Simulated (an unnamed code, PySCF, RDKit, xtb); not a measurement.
**Which structure has the formula CH4MgO?**

Only the formula CH4MgO is given. Aim: find the structure of lowest free energy at 298.15 K, then its properties.

The funnel: GFN2-xTB relaxations, single points with a density functional, relaxations at B3LYP-D3(BJ)/def2-SVP, harmonic vibrations, and a last energy at a higher level. All values are calculated.

7 further runs of the same task are left out: 7 set aside as unsound or not needed.

## 1. Drawing up candidates

A program enumerates the bonding patterns with one Lewis structure each (two rings at most, one unusual centre or charged pair), with their diastereomers. O–O, O–halogen and N–halogen bonds and N–N–N chains are not drawn. That gives 5 candidates.

| label | SMILES | spin |
| --- | --- | --- |
| c083 | [CH2]1[OH+][MgH-]1 | singlet |
| c415 | [CH3][Mg][OH] | singlet |
| c425 | O[CH2][MgH] | singlet |
| c520 | C[O][MgH] | singlet |
| c682 | C=[O+][MgH2-] | singlet |

Candidates are built by distance geometry, with a force field where one applies, in up to four conformers (letters a to d). 16 starts with atoms placed at random are added, to find patterns that the rules miss.

## 2. First filter: tight binding

All 21 starts are relaxed the same way. One of them, c239 (atoms placed at random), in full:

File start.xyz:

```xyz
7
c239
C      0.867440     1.545130     0.670990
Mg    -0.087900    -0.833440    -0.355040
O     -1.228030     1.423830    -0.699990
H      1.538440    -1.580470    -0.207440
H     -1.482360     0.850970     0.170080
H      0.823030     1.009050    -0.190640
H     -0.869860    -0.232320     0.798060
```

On the command line:

```bash
$ xtb start.xyz --gfn 2 --opt
```

Standard output (excerpt; [...] marks lines left out):

```text
* xtb version 6.7.1
[...]
          :  # basis functions                  22          :
[...]
          :  # electrons                        16          :
[...]
          :  Hamiltonian                  GFN2-xTB          :
[...]
          :  net charge                          0          :
          :  unpaired electrons                  0          :
[...]
   *** convergence criteria satisfied after 41 iterations ***
[...]
   *** GEOMETRY OPTIMIZATION CONVERGED AFTER 32 ITERATIONS ***
[...]
   *** convergence criteria satisfied after 3 iterations ***
[...]
         ::                     SUMMARY                     ::
         :::::::::::::::::::::::::::::::::::::::::::::::::::::
         :: total energy              -8.707598054476 Eh    ::
         :: gradient norm              0.000354689524 Eh/a0 ::
         :: HOMO-LUMO gap              1.733207806223 eV    ::
         ::.................................................::
         :: SCC energy                -8.762268196500 Eh    ::
         :: -> isotropic ES            0.070991463658 Eh    ::
         :: -> anisotropic ES          0.003168834906 Eh    ::
         :: -> anisotropic XC          0.000756330539 Eh    ::
         :: -> dispersion             -0.002480132774 Eh    ::
         :: repulsion energy           0.054670142024 Eh    ::
         :: add. restraining           0.000000000000 Eh    ::
         :: total charge               0.000000000000 e     ::
         :::::::::::::::::::::::::::::::::::::::::::::::::::::
[...]
         8        2.0000           -0.3030587              -8.2466 (HOMO)
         9                         -0.2393644              -6.5134 (LUMO)
[...]
     #   Z          covCN         q      C6AA      α(0)
     1   6 C        3.447    -0.172    26.801     7.839
     2  12 Mg       2.929     0.421   106.366    24.045
     3   8 O        2.332    -0.404    20.868     6.170
     4   1 H        0.853    -0.129     6.737     4.067
     5   1 H        0.805     0.292     0.745     1.356
     6   1 H        1.219    -0.004     3.113     2.754
     7   1 H        1.213    -0.004     3.112     2.754
[...]
     #   Z sym  total        # sym  WBO       # sym  WBO       # sym  WBO
 ---------------------------------------------------------------------------
     1   6 C    3.050 --     7 H    0.857     6 H    0.856     3 O    0.843
                             2 Mg   0.386     4 H    0.108
     2  12 Mg   1.980 --     4 H    0.846     3 O    0.492     1 C    0.386
                             6 H    0.123     7 H    0.122
     3   8 O    2.262 --     5 H    0.894     1 C    0.843     2 Mg   0.492
     4   1 H    0.983 --     2 Mg   0.846     1 C    0.108
     5   1 H    0.915 --     3 O    0.894
     6   1 H    1.000 --     1 C    0.856     2 Mg   0.123
     7   1 H    1.000 --     1 C    0.857     2 Mg   0.122
 ---------------------------------------------------------------------------
[...]
molecular dipole:
                 x           y           z       tot (Debye)
 q only:       -0.175      -0.239      -0.298
   full:       -0.390      -0.312      -0.517       1.827
molecular quadrupole (traceless):
[...]
          | TOTAL ENERGY               -8.707598054476 Eh   |
          | GRADIENT NORM               0.000354689524 Eh/α |
          | HOMO-LUMO GAP               1.733207806223 eV   |
           -------------------------------------------------
[...]
```

## 3. What the search left

21 of the 21 relaxations converged; 7 ended on a minimum already found. 14 distinct structures remain:

| label | start | SMILES after | spin | energy (kcal/mol) | note |
| --- | --- | --- | --- | --- | --- |
| c520a | drawn and random | C[O][MgH] | singlet | 0.0 |  |
| c415a | drawn | [CH3][Mg][OH] | singlet | 19.4 |  |
| c682a | drawn | [CH2][O][MgH2] ‡ | singlet | 29.3 |  |
| c162 | random and drawn | [CH2]1[OH][MgH]1 ‡ | singlet | 36.7 |  |
| c239 | random | [H]1[C]23[H][MgH]12[OH]3 ‡ | singlet | 61.6 |  |
| c463 | random | [C]1[O][MgH2]1.[H][H] ‡ | singlet | 63.9 | fell apart |
| c221 | random | [H][H].[O][C][MgH2] ‡ | singlet | 65.4 | fell apart |
| c272 | random | [H]1[O][CH][MgH2]1 ‡ | singlet | 72.3 |  |
| c720 | random | [CH][O][MgH].[H][H] ‡ | singlet | 75.6 | fell apart |
| c222 | random | [CH][O]1[H][MgH2]1 ‡ | singlet | 79.2 |  |
| c154 | random | [H]1[O][CH][MgH2]1 ‡ | singlet | 80.2 |  |
| c455 | random | [H][H][Mg]([H][H])[C][O] ‡ | singlet | 91.4 |  |
| c386 | random | [H][H].[OH][CH][Mg] ‡ | singlet | 97.2 | loosely bound |
| c451 | random | [H][H].[OH][CH][Mg] ‡ | singlet | 98.8 | loosely bound |

‡ marks the bonded skeleton alone, with all bonds drawn single: no Lewis structure was assigned that passes a check against the bond lengths.

## 4. Second filter: single points

A choice of the minima (the low ones first, few conformers of a pattern, up to a cap) and the lowest that fell apart get a single point at r2SCAN-D4/def2-SVP on the tight-binding geometry, and one at HF/STO-3G for comparison. The lowest singlets are also tried as triplets at the same geometry (label ending in t). The first, c520a:

File input.yaml:

```yaml
crystal:
  periodic: [false, false, false]
  atoms:
    - {symbol: C, position_ang: [0.031955, -2.223288, -0.310750]}
    - {symbol: Mg, position_ang: [-0.895121, 0.649920, -0.859914]}
    - {symbol: O, position_ang: [-0.385517, -0.929493, -0.554763]}
    - {symbol: H, position_ang: [-0.135272, -2.492279, 0.741589]}
    - {symbol: H, position_ang: [-0.521467, -2.934353, -0.940102]}
    - {symbol: H, position_ang: [1.103821, -2.332252, -0.528079]}
    - {symbol: H, position_ang: [-1.361752, 2.080858, -1.120906]}
basis:
  gaussian:
    orbitals: def2-SVP
hamiltonian:
  xc: {name: r2SCAN}
  dispersion: d4
scf:
  lower_state_search: "off"
```

On the command line:

```bash
$ dft run input.yaml --threads 1 --pin off --max-ram 2610MiB --events-out events.jsonl --progress --plain --runs-dir runs
```

Standard output (excerpt; [...] marks lines left out):

```text
Warning: RAYON_NUM_THREADS=1 ignored (pool sized by the plan → 1); use --threads N
Functional definition: r2SCAN
  name "r2SCAN"
[...]
712 factors; their error is unknown
[...]
mean field -8586.86605549 eV, -315.5615071522 hartree, gradient 4.9e-6 eV, S^2 0.000000; 0 other end points of the search recorded, 0 dependent functions left out
reference -8586.86606885 eV, -315.5615076432 hartree; 15, 15 occupied and 51, 51 virtual orbitals, 712 factors
Total energy: -8586.88762906 eV, -315.5622999666 hartree
Checks for a lower state left out: stability, starts, cluster_reference, orbital_swaps, neighbouring_geometries, increment
```

It took 2.7 s on 1 thread of Intel Xeon at 2.50GHz (Skylake/Cascade Lake), shared host.

Relative energies in kcal/mol, each column from its lowest structure that stays in one piece:

| label | SMILES | spin | GFN2-xTB | HF/STO-3G | r2SCAN-D4/def2-SVP |
| --- | --- | --- | --- | --- | --- |
| c415a | [CH3][Mg][OH] | singlet | 19.4 | 7.3 | 0.0 |
| c520a | C[O][MgH] | singlet | 0.0 | 0.0 | 10.0 |
| c162 | [CH2]1[OH][MgH]1 ‡ | singlet | 36.7 | 20.8 | 43.6 |
| c682a | [CH2][O][MgH2] ‡ | singlet | 29.3 | 56.7 | 51.4 |
| c415at | [CH3][Mg][OH] | triplet | – | – | 81.9 |
| c463 | [C]1[O][MgH2]1.[H][H] ‡ | singlet | 63.9 | 88.3 | 87.5 |
| c520at | C[O][MgH] | triplet | – | – | 130.7 |
| c162t | [CH2]1[OH][MgH]1 ‡ | triplet | – | – | 148.5 |

‡ marks the bonded skeleton alone, with all bonds drawn single: no Lewis structure was assigned that passes a check against the bond lengths.

## 5. Third filter: density-functional geometries

3 candidates are relaxed at B3LYP-D3(BJ)/def2-SVP (chosen among the lowest in one piece). The first, c415a:

File input.yaml:

```yaml
crystal:
  periodic: [false, false, false]
  atoms:
    - {symbol: C, position_ang: [-0.105826, -2.374840, -0.512834]}
    - {symbol: Mg, position_ang: [0.225586, -0.372623, -0.908113]}
    - {symbol: O, position_ang: [-0.696143, 1.010654, -0.581477]}
    - {symbol: H, position_ang: [-0.830893, -2.437327, 0.289965]}
    - {symbol: H, position_ang: [-0.501314, -2.857196, -1.398543]}
    - {symbol: H, position_ang: [0.817705, -2.856123, -0.214773]}
    - {symbol: H, position_ang: [-1.241225, 1.761534, -0.379181]}
basis:
  gaussian: {orbitals: def2-SVP}
scf: {lower_state_search: off}
relax: {f_tol: 0.003}
hamiltonian: {xc: {name: B3LYP}, dispersion: d3bj}
```

On the command line:

```bash
$ dft run input.yaml --threads 1 --pin off --max-ram 2610MiB --events-out events.jsonl --progress --plain --runs-dir runs
```

Standard output (excerpt; [...] marks lines left out):

```text
Warning: RAYON_NUM_THREADS=1 ignored (pool sized by the plan → 1); use --threads N
[...]
Functional definition: B3LYP
  name "B3LYP"
[...]
673 factors; integrals over basis functions are off by at most 2.8e-4 eV
[...]
mean field -8590.49856489 eV, -315.6949994105 hartree, gradient 6.9e-6 eV, S^2 0.000000; 0 other end points of the search recorded, 0 dependent functions left out
[...]
reference -8590.49879998 eV, -315.6950080500 hartree; 15, 15 occupied and 51, 51 virtual orbitals, 673 factors
relax step   1: F+E_penalty+E_count = -8590.65687092 eV  Δ(F+E_penalty+E_count) = +0.000e0 eV  max|allowed force component| = 1.811e0 eV/Å  Δτ_max = 0.0000 Å  (13 SCF iters, accepted)
[...]
relax step   3: F+E_penalty+E_count = -8591.06647098 eV  Δ(F+E_penalty+E_count) = -1.282e-1 eV  max|allowed force component| = 4.211e-1 eV/Å  Δτ_max = 0.1957 Å  (18 SCF iters, accepted)
[...]
relax step  10: F+E_penalty+E_count = -8591.17497015 eV  Δ(F+E_penalty+E_count) = -2.988e-6 eV  max|allowed force component| = 1.364e-4 eV/Å  Δτ_max = 0.0011 Å  (11 SCF iters, accepted)
Total energy: -8591.17520764 eV, -315.7198655732 hartree
Atom 0 at    -0.111002    -2.503659    -0.495931 Å, force     0.000045     0.000012    -0.000056 eV/Å
Atom 1 at    -0.451571    -0.445884    -0.546910 Å, force    -0.000010     0.000136    -0.000028 eV/Å
Atom 2 at    -0.740322     1.299991    -0.590299 Å, force    -0.000023    -0.000072     0.000016 eV/Å
Atom 3 at    -0.706497    -2.996156     0.292084 Å, force    -0.000023     0.000084     0.000029 eV/Å
Atom 4 at    -0.376059    -2.984556    -1.453338 Å, force     0.000038    -0.000033     0.000029 eV/Å
Atom 5 at     0.949306    -2.736501    -0.296746 Å, force    -0.000014    -0.000122    -0.000011 eV/Å
Atom 6 at    -0.895965     2.240844    -0.613816 Å, force    -0.000012    -0.000005     0.000021 eV/Å
Dipole moment:    -0.008551     0.051354    -0.001287 e Å
Checks for a lower state left out: stability, starts, cluster_reference, orbital_swaps, neighbouring_geometries, increment
```

It took 32 s on 1 thread of Intel Xeon at 2.50GHz (Skylake/Cascade Lake), shared host.

Energy change by step (eV): 0.0000, -0.2814, -0.4096, -0.4857, -0.5151, -0.5180, -0.5181, -0.5181, -0.5181, -0.5181.

After the run. Bond lengths: C1–Mg2 2.086 Å, Mg2–O3 1.770 Å, C1–H4 1.104 Å, C1–H5 1.104 Å, C1–H6 1.104 Å, O3–H7 0.954 Å. Angles: C1–Mg2–O3 180.0°, Mg2–C1–H4 111.7°, Mg2–C1–H5 111.7°, Mg2–C1–H6 111.7°, Mg2–O3–H7 180.0°, H4–C1–H5 107.2°, H4–C1–H6 107.2°, H5–C1–H6 107.2°.

## 6. After refinement

| label | spin | r2SCAN-D4/def2-SVP (kcal/mol) | B3LYP-D3(BJ)/def2-SVP, relaxed (kcal/mol) | time |
| --- | --- | --- | --- | --- |
| c415a | singlet | 0.0 | 0.0 | 32 s |
| c520a | singlet | 10.0 | 14.2 | 19 s |
| c162 | singlet | 43.6 | 49.7 | 29 s |

c415a: Bond lengths: C1–Mg2 2.086 Å, Mg2–O3 1.770 Å, C1–H4 1.104 Å, C1–H5 1.104 Å, C1–H6 1.104 Å, O3–H7 0.954 Å. Angles: C1–Mg2–O3 180.0°, Mg2–C1–H4 111.7°, Mg2–C1–H5 111.7°, Mg2–C1–H6 111.7°, Mg2–O3–H7 180.0°, H4–C1–H5 107.2°, H4–C1–H6 107.2°, H5–C1–H6 107.2°.

c520a: Bond lengths: C1–O3 1.380 Å, Mg2–O3 1.776 Å, C1–H4 1.110 Å, C1–H5 1.110 Å, C1–H6 1.110 Å, Mg2–H7 1.684 Å. Angles: C1–O3–Mg2 179.9°, O3–C1–H4 112.1°, O3–C1–H5 112.1°, O3–C1–H6 112.1°, O3–Mg2–H7 180.0°, H4–C1–H5 106.7°, H4–C1–H6 106.7°, H5–C1–H6 106.7°.

c162: Bond lengths: C1–Mg2 2.097 Å, C1–O3 1.501 Å, Mg2–O3 2.042 Å, C1–H4 1.103 Å, Mg2–H5 1.696 Å, C1–H6 1.103 Å, O3–H7 0.967 Å. Some angles: C1–Mg2–O3 42.5°, Mg2–C1–O3 66.8°, C1–O3–Mg2 70.7°, C1–Mg2–H5 178.7°, O3–Mg2–H5 138.9°, Mg2–C1–H4 124.6°, Mg2–C1–H6 124.6°, O3–C1–H4 109.3°, O3–C1–H6 109.3°, C1–O3–H7 116.0°.

## 7. Vibrations and thermal terms

The lowest few in one piece go on as finalists. Harmonic vibrations at B3LYP-D3(BJ)/def2-SVP test each finalist and give the zero-point energy and the thermal terms. The first, c415a:

File input.yaml:

```yaml
crystal:
  periodic: [false, false, false]
  atoms:
    - {symbol: C, position_ang: [-0.111002, -2.503659, -0.495931]}
    - {symbol: Mg, position_ang: [-0.451571, -0.445884, -0.546910]}
    - {symbol: O, position_ang: [-0.740322, 1.299991, -0.590299]}
    - {symbol: H, position_ang: [-0.706497, -2.996156, 0.292084]}
    - {symbol: H, position_ang: [-0.376059, -2.984556, -1.453338]}
    - {symbol: H, position_ang: [0.949306, -2.736501, -0.296746]}
    - {symbol: H, position_ang: [-0.895965, 2.240844, -0.613816]}
basis:
  gaussian:
    orbitals: def2-SVP
hamiltonian:
  xc: {name: B3LYP}
  dispersion: d3bj
scf:
  lower_state_search: "off"
phonons: {}
```

On the command line:

```bash
$ dft run input.yaml --threads 1 --pin off --max-ram 2610MiB --events-out events.jsonl --progress --plain --runs-dir runs
```

Standard output (excerpt; [...] marks lines left out):

```text
Warning: RAYON_NUM_THREADS=1 ignored (pool sized by the plan → 1); use --threads N
Functional definition: B3LYP
  name "B3LYP"
[...]
677 factors; integrals over basis functions are off by at most 2.8e-4 eV
[...]
mean field -8591.02281024 eV, -315.7142650718 hartree, gradient 2.1e-6 eV, S^2 0.000000; 0 other end points of the search recorded, 0 dependent functions left out
[...]
reference -8591.02304820 eV, -315.7142738168 hartree; 15, 15 occupied and 51, 51 virtual orbitals, 677 factors
[...]
677 factors; integrals over basis functions are off by at most 2.8e-4 eV
[...]
mean field -8591.02267027 eV, -315.7142599283 hartree, gradient 9.2e-7 eV, S^2 0.000000; 0 other end points of the search recorded, 0 dependent functions left out
[...]
reference -8591.02290825 eV, -315.7142686738 hartree; 15, 15 occupied and 51, 51 virtual orbitals, 677 factors
[...]
677 factors; integrals over basis functions are off by at most 2.9e-4 eV
[...]
Total energy: -8591.17521027 eV, -315.7198656698 hartree
Atom 0 at    -0.111002    -2.503659    -0.495931 Å, force     0.000052     0.000016    -0.000091 eV/Å
Atom 1 at    -0.451571    -0.445884    -0.546910 Å, force    -0.000019     0.000115    -0.000029 eV/Å
Atom 2 at    -0.740322     1.299991    -0.590299 Å, force    -0.000025    -0.000017     0.000014 eV/Å
Atom 3 at    -0.706497    -2.996156     0.292084 Å, force    -0.000035     0.000070     0.000042 eV/Å
Atom 4 at    -0.376059    -2.984556    -1.453338 Å, force     0.000043    -0.000024     0.000053 eV/Å
Atom 5 at     0.949306    -2.736501    -0.296746 Å, force    -0.000012    -0.000116    -0.000011 eV/Å
Atom 6 at    -0.895965     2.240844    -0.613816 Å, force    -0.000004    -0.000044     0.000022 eV/Å
Dipole moment:    -0.008552     0.051355    -0.001285 e Å
Vibrations: 115.90 115.93 164.45 164.51 480.69 594.04 594.07 827.94 1152.06 1430.05 1430.06 3013.22 3100.70 3100.72 4035.21 cm⁻¹, zero-point energy 1.259653 eV
Checks for a lower state left out: stability, starts, cluster_reference, orbital_swaps, neighbouring_geometries, increment
```

Run time: 83 s. Hardware: 1 thread of Intel Xeon at 2.50GHz (Skylake/Cascade Lake), shared host.

## 8. Zero-point energy and free-energy terms

At 298.15 K and 1 atm, ideal gas, rigid rotor and harmonic oscillator:

| label | SMILES | spin | point group | lowest mode (cm⁻¹) | zero-point (kcal/mol) | G − E (kcal/mol) |
| --- | --- | --- | --- | --- | --- | --- |
| c415a | [CH3][Mg][OH] | singlet | C3v | 116 | 29.0 | 12.2 |
| c520a | C[O][MgH] | singlet | C3v | 114 | 28.8 | 12.6 |
| c162 | [CH2]1[OH][MgH]1 ‡ | singlet | Cs | 187 | 28.0 | 11.3 |

‡ marks the bonded skeleton alone, with all bonds drawn single: no Lewis structure was assigned that passes a check against the bond lengths.

## 9. Last filter: a higher level

Single points at CCSD(T)/def2-TZVPP on the refined geometries decide the order.

c415a, CCSD(T)/def2-TZVPP:

input.yaml: that of step 7 with these lines changed.

```diff
@@ -11,9 +11,4 @@
 basis:
-  gaussian:
-    orbitals: def2-SVP
-hamiltonian:
-  xc: {name: B3LYP}
-  dispersion: d3bj
-scf:
-  lower_state_search: "off"
-phonons: {}
+  gaussian: {orbitals: def2-TZVPP}
+total_charge: 0
+correlation: {method: ccsd_t, frozen_orbitals: {O: 1, Mg: 1, H: 0, C: 1}}
```

On the command line:

```bash
$ dft run input.yaml --threads 1 --pin off --max-ram 2610MiB --events-out events.jsonl --progress --plain --runs-dir runs
```

Standard output (excerpt; [...] marks lines left out):

```text
Warning: RAYON_NUM_THREADS=1 ignored (pool sized by the plan → 1); use --threads N
Functional definition: HF
  name "HF"
[...]
974 factors; integrals over basis functions are off by at most 9.8e-4 eV
[...]
mean field -8564.77945372 eV, -314.7498395082 hartree, gradient 3.6e-6 eV, S^2 0.000000; 0 other end points of the search recorded, 0 dependent functions left out
3 core orbitals not correlated: weight in the atoms' cores, before any rotation towards them, 1.000 or more for the frozen orbitals, at most 0.000 for the correlated occupied ones
reference -8564.77945372 eV, -314.7498395082 hartree; 12, 12 occupied and 135, 135 virtual orbitals, 974 factors
second order -17.29700442 eV of doubles, -0.00000000 eV of singles
cycle   1  -17.52526263 eV  change   -2.3e-1 eV  update   7.7e-2
[...]
cycle   9  -17.90024114 eV  change   -6.4e-6 eV  update   2.4e-5
perturbative correction -0.49877399 eV, -0.0183296061 hartree
Total energy: -8583.17846885 eV, -315.4259908429 hartree
```

It took 77 s on 1 thread of Intel Xeon at 2.50GHz (Skylake/Cascade Lake), shared host; peak memory 1.1 GiB.

## 10. c520a at CCSD(T)/def2-TZVPP

File input.yaml:

```yaml
basis:
  gaussian:
    orbitals: def2-TZVPP
crystal:
  periodic: [false, false, false]
  atoms:
    - {symbol: C, position_ang: [0.042422, -2.255536, -0.304987]}
    - {symbol: Mg, position_ang: [-0.913456, 0.700216, -0.863367]}
    - {symbol: O, position_ang: [-0.375462, -0.963015, -0.548424]}
    - {symbol: H, position_ang: [-0.115148, -2.553224, 0.752392]}
    - {symbol: H, position_ang: [-0.501275, -2.994758, -0.929048]}
    - {symbol: H, position_ang: [1.123070, -2.392030, -0.517298]}
    - {symbol: H, position_ang: [-1.423502, 2.277460, -1.162193]}
correlation:
  method: ccsd_t
  frozen_orbitals: {O: 1, Mg: 1, H: 0, C: 1}
```

On the command line:

```bash
$ dft run input.yaml --threads 1 --pin off --max-ram 2610MiB --events-out events.jsonl --progress --plain --runs-dir runs
```

Standard output (excerpt; [...] marks lines left out):

```text
Warning: RAYON_NUM_THREADS=1 ignored (pool sized by the plan → 1); use --threads N
Functional definition: HF
  name "HF"
[...]
969 factors; integrals over basis functions are off by at most 1.2e-3 eV
[...]
mean field -8564.10706321 eV, -314.7251296129 hartree, gradient 2.9e-6 eV, S^2 0.000000; 0 other end points of the search recorded, 0 dependent functions left out
3 core orbitals not correlated: weight in the atoms' cores, before any rotation towards them, 1.000 or more for the frozen orbitals, at most 0.000 for the correlated occupied ones
reference -8564.10706321 eV, -314.7251296129 hartree; 12, 12 occupied and 135, 135 virtual orbitals, 969 factors
second order -16.96979731 eV of doubles, -0.00000000 eV of singles
cycle   1  -17.24707567 eV  change   -2.8e-1 eV  update   8.6e-2
[...]
cycle   9  -17.69349309 eV  change    5.4e-6 eV  update   2.3e-5
perturbative correction -0.48090213 eV, -0.0176728272 hartree
Total energy: -8582.28145843 eV, -315.3930263182 hartree
```

Wall time 74 s (1 thread of Intel Xeon at 2.50GHz (Skylake/Cascade Lake), shared host); peak memory 1.1 GiB.

[end of part 1 of 2]
